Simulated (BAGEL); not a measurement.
# C2H4OS (thioacetic acid) at HF/3-21G (density fitting with cc-pvqz-jkfit)

What is the vertical ionisation energy of C2H4OS (thioacetic acid) at HF/3-21G (density fitting with cc-pvqz-jkfit)? 

The calculation is run with BAGEL 1.2.2.

2 further runs of the same task are left out: 2 set aside as unsound or not needed.

**1. Starting point**

C2H4OS: 8 atoms, total charge 0, spin state singlet. SMILES: `CC(=O)S`. The shape is that of a PBE0-D4/def2-TZVP optimisation. This is one conformer, not always the lowest.

Bond lengths: C1–C2 1.502 Å, C2–O3 1.197 Å, C2–S4 1.790 Å, C1–H5 1.089 Å, C1–H6 1.091 Å, C1–H7 1.093 Å, S4–H8 1.343 Å. Angles: C1–C2–O3 124.3°, C1–C2–S4 112.8°, O3–C2–S4 122.9°, C2–C1–H5 109.1°, C2–C1–H6 111.9°, C2–C1–H7 108.4°, C2–S4–H8 94.2°, H5–C1–H6 110.6°, H5–C1–H7 108.7°, H6–C1–H7 108.0°.

**2. A single-point energy at HF/3-21G (density fitting with cc-pvqz-jkfit)**

File job.json:

```json
{ "bagel": [

{
  "title": "molecule",
  "basis": "3-21g",
  "df_basis": "cc-pvqz-jkfit",
  "angstrom": true,
  "geometry": [
    { "atom": "C", "xyz": [       0.009370,       1.055190,      -0.001860 ] },
    { "atom": "C", "xyz": [       0.278630,      -0.411990,      -0.177640 ] },
    { "atom": "O", "xyz": [       1.155120,      -0.860900,      -0.857880 ] },
    { "atom": "S", "xyz": [      -0.880520,      -1.440710,       0.717560 ] },
    { "atom": "H", "xyz": [       0.927940,       1.610960,      -0.185020 ] },
    { "atom": "H", "xyz": [      -0.384160,       1.280630,       0.989940 ] },
    { "atom": "H", "xyz": [      -0.737970,       1.359090,      -0.739990 ] },
    { "atom": "H", "xyz": [      -0.368420,      -2.592290,       0.254890 ] }
  ]
},

{
  "title": "hf"
},

{
  "title": "print",
  "file": "orbitals.molden",
  "orbitals": true
}

]}
```

Launch:

```sh
BAGEL_NUM_THREADS=1 BAGEL job.json > job.out
```

Log:

```text
* using 1 threads per process

  ===============================================================
  ===============================================================

  *** Geometry ***

  { "atom" : "C", "xyz" : [      0.017707,      1.994020,     -0.003515 ] },
  { "atom" : "C", "xyz" : [      0.526534,     -0.778548,     -0.335691 ] },
  { "atom" : "O", "xyz" : [      2.182860,     -1.626865,     -1.621158 ] },
  { "atom" : "S", "xyz" : [     -1.663942,     -2.722547,      1.355992 ] },
  { "atom" : "H", "xyz" : [      1.753552,      3.044273,     -0.349637 ] },
  { "atom" : "H", "xyz" : [     -0.725957,      2.420040,      1.870715 ] },
  { "atom" : "H", "xyz" : [     -1.394561,      2.568308,     -1.398378 ] },
  { "atom" : "H", "xyz" : [     -0.696213,     -4.898718,      0.481672 ] },

  Number of auxiliary basis functions:      670

  Since a DF basis is specified, we compute 2- and 3-index integrals:
    o Being stored without compression. Storage requirement is 0.012 GB

  Number of basis functions:       48
  Number of electrons      :       40

    * METHOD: MOLECULE                             0.34

  *** RHF ***

  === Nuclear Repulsion ===
   154.2001363182

      * DIIS with orbital gradients will be used.

  === RHF iteration (3-21g) ===
      0       -547.46311120          0.02721136           0.05
      1       -547.53938842          0.02225959           0.05
      2       -547.61459457          0.00226393           0.05
      3       -547.61701512          0.00093094           0.05
      4       -547.61749229          0.00037681           0.05
      5       -547.61762850          0.00010883           0.04
      6       -547.61763635          0.00002870           0.05
      7       -547.61763668          0.00000823           0.05
      8       -547.61763672          0.00000263           0.05
      9       -547.61763672          0.00000084           0.05
     10       -547.61763672          0.00000033           0.05
     11       -547.61763672          0.00000011           0.05
     12       -547.61763672          0.00000005           0.05
     13       -547.61763672          0.00000002           0.05
     14       -547.61763672          0.00000001           0.05
    * SCF iteration converged.

    * Permanent dipole moment:
           (    0.338624,    -0.497034,    -0.188902) a.u.

    * METHOD: HF                                   0.83

    * METHOD: PRINT                                0.00

  ===============================================================
```

Run time: 1.3 s. Hardware: 1 thread of Arm Neoverse V2, shared host.

**3. The doublet cation, same level**

File calc.json:

```json
{ "bagel": [

{
  "title": "molecule",
  "basis": "3-21g",
  "df_basis": "cc-pvqz-jkfit",
  "angstrom": true,
  "geometry": [
    { "atom": "C", "xyz": [       0.009370,       1.055190,      -0.001860 ] },
    { "atom": "C", "xyz": [       0.278630,      -0.411990,      -0.177640 ] },
    { "atom": "O", "xyz": [       1.155120,      -0.860900,      -0.857880 ] },
    { "atom": "S", "xyz": [      -0.880520,      -1.440710,       0.717560 ] },
    { "atom": "H", "xyz": [       0.927940,       1.610960,      -0.185020 ] },
    { "atom": "H", "xyz": [      -0.384160,       1.280630,       0.989940 ] },
    { "atom": "H", "xyz": [      -0.737970,       1.359090,      -0.739990 ] },
    { "atom": "H", "xyz": [      -0.368420,      -2.592290,       0.254890 ] }
  ]
},

{ "title": "uhf", "charge": 1, "nopen": 1 },

{ "title": "print", "file": "orbitals.molden", "orbitals": true }

]}
```

Launch:

```sh
BAGEL_NUM_THREADS=1 BAGEL calc.json > calc.out
```

Log:

```text
* using 1 threads per process

  ===============================================================
  ===============================================================

  *** Geometry ***

  { "atom" : "C", "xyz" : [      0.017707,      1.994020,     -0.003515 ] },
  { "atom" : "C", "xyz" : [      0.526534,     -0.778548,     -0.335691 ] },
  { "atom" : "O", "xyz" : [      2.182860,     -1.626865,     -1.621158 ] },
  { "atom" : "S", "xyz" : [     -1.663942,     -2.722547,      1.355992 ] },
  { "atom" : "H", "xyz" : [      1.753552,      3.044273,     -0.349637 ] },
  { "atom" : "H", "xyz" : [     -0.725957,      2.420040,      1.870715 ] },
  { "atom" : "H", "xyz" : [     -1.394561,      2.568308,     -1.398378 ] },
  { "atom" : "H", "xyz" : [     -0.696213,     -4.898718,      0.481672 ] },

  Number of auxiliary basis functions:      670

  Since a DF basis is specified, we compute 2- and 3-index integrals:
    o Being stored without compression. Storage requirement is 0.012 GB

  Number of basis functions:       48
  Number of electrons      :       40

    * METHOD: MOLECULE                             0.33

  *** Open-shell HF ***

  === Nuclear Repulsion ===
   154.2001363182

      * DIIS with orbital gradients will be used.

  === UHF iteration (3-21g) ===
      0       -547.05167387          0.05863977           0.10
      1       -547.12664519          0.05801554           0.09
      2       -547.16438539          0.05080265           0.09
      3       -547.26637404          0.00254752           0.10
      4       -547.26812749          0.00129067           0.09
      5       -547.26916035          0.00073722           0.09
      6       -547.27020552          0.00046743           0.09
      7       -547.27126825          0.00039192           0.09
      8       -547.27257213          0.00032077           0.09
      9       -547.27438983          0.00014725           0.10
     10       -547.27439323          0.00005431           0.09
     11       -547.27440741          0.00003039           0.09
     12       -547.27440809          0.00001573           0.09
     13       -547.27441078          0.00000886           0.09
     14       -547.27441154          0.00000732           0.09
     15       -547.27441182          0.00000648           0.09
     16       -547.27441189          0.00000590           0.09
     17       -547.27441186          0.00000445           0.09
     18       -547.27441187          0.00000278           0.09
     19       -547.27441202          0.00000181           0.09
     20       -547.27441216          0.00000108           0.09
     21       -547.27441218          0.00000074           0.10
     22       -547.27441218          0.00000052           0.09
     23       -547.27441218          0.00000038           0.09
     24       -547.27441218          0.00000025           0.09
     25       -547.27441218          0.00000019           0.09
     26       -547.27441218          0.00000015           0.10
     27       -547.27441218          0.00000012           0.09
     28       -547.27441218          0.00000007           0.09
     29       -547.27441218          0.00000005           0.09
     30       -547.27441218          0.00000004           0.09
     31       -547.27441218          0.00000003           0.09
     32       -547.27441218          0.00000002           0.09
     33       -547.27441218          0.00000001           0.09
     34       -547.27441218          0.00000001           0.09
    * SCF iteration converged.

    * S^2 (UHF) is 0.9566

    * Permanent dipole moment:
           (    0.912947,     0.586454,    -0.629962) a.u.

    * METHOD: UHF                                  3.33

    * METHOD: PRINT                                0.00

  ===============================================================
```

Wall time 3.9 s (1 thread of Arm Neoverse V2, shared host).

**4. Results**

At HF/3-21G (density fitting with cc-pvqz-jkfit):

```
                                          quantity          value
                      singlet C2H4OS: total energy  -547.61764 Eh
                     singlet C2H4OS: dipole moment         1.60 D
                       singlet C2H4OS: HOMO energy      -10.73 eV
                       singlet C2H4OS: LUMO energy        4.06 eV
                     singlet C2H4OS: HOMO–LUMO gap       14.78 eV
                      doublet cation: total energy  -547.27441 Eh
                              doublet cation: ⟨S²⟩          0.957
vertical ionisation energy (to the doublet cation)       9.340 eV
```

In words: The vertical ionisation energy comes to 9.34 eV (901 kJ/mol). The negative HOMO energy of the first species, 10.73 eV, lies 1.39 eV above that difference. ⟨S²⟩ (doublet cation) is 0.96 where a pure doublet has 0.75: the reference is spin-contaminated.
